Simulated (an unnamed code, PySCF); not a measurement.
The pair A = H2O (SMILES O) (first 3 atoms), B = CH4 (SMILES C); geometry from B3LYP-D3(BJ)/def2-TZVP.
(charge 0, multiplicity 1):
```xyz
8

O     -0.118     0.476    -0.550
H      0.712     0.025    -0.363
H     -0.444     0.759     0.311
C     -0.012    -0.113     2.890
H      0.997     0.201     2.621
H     -0.675     0.752     2.890
H     -0.372    -0.854     2.178
H      0.003    -0.549     3.888
```

Cores are frozen in the correlated methods. Rows in 6-31G* carry no dispersion term and start afresh at each structure (6-31G* with six Cartesian d functions).

The values were computed with the unnamed code; PySCF for 6-31G* rows. Values without a source in brackets are computed.

Total energies (hartree), monomers frozen at their geometry in the pair:

```json
[
 {"structure": "AB", "HF/aug-cc-pVDZ": "-116.2404620", "B3LYP/6-31G*": "-116.9286313", "CCSD(T)/aug-cc-pVTZ": "-116.7846460"},
 {"structure": "A in the pair's basis", "HF/aug-cc-pVDZ": "-76.0412591", "B3LYP/6-31G*": "-76.4101536", "CCSD(T)/aug-cc-pVTZ": "-76.3425229"},
 {"structure": "B in the pair's basis", "HF/aug-cc-pVDZ": "-40.1998241", "B3LYP/6-31G*": "-40.5185203", "CCSD(T)/aug-cc-pVTZ": "-40.4410287"},
 {"structure": "A", "HF/aug-cc-pVDZ": "-76.0410659", "B3LYP/6-31G*": "-76.4088679", "CCSD(T)/aug-cc-pVTZ": "-76.3423127"},
 {"structure": "B", "HF/aug-cc-pVDZ": "-40.1996189", "B3LYP/6-31G*": "-40.5183320", "CCSD(T)/aug-cc-pVTZ": "-40.4409175"}
]
```

### Question
Work out the interaction energy without and with the counterpoise correction, and the superposition error, for each level.

### Answer

E(AB) − E(A) − E(B), times 627.509 kcal/mol, with the monomers in their own basis and then in the pair's basis:
- HF/aug-cc-pVDZ: 0.14 uncorrected, 0.39 corrected; the monomers gain 0.25 kcal/mol from borrowed functions
- B3LYP/6-31G*: -0.90 uncorrected, 0.03 corrected; the monomers gain 0.92 kcal/mol from borrowed functions
- CCSD(T)/aug-cc-pVTZ: -0.89 uncorrected, -0.69 corrected; the monomers gain 0.20 kcal/mol from borrowed functions
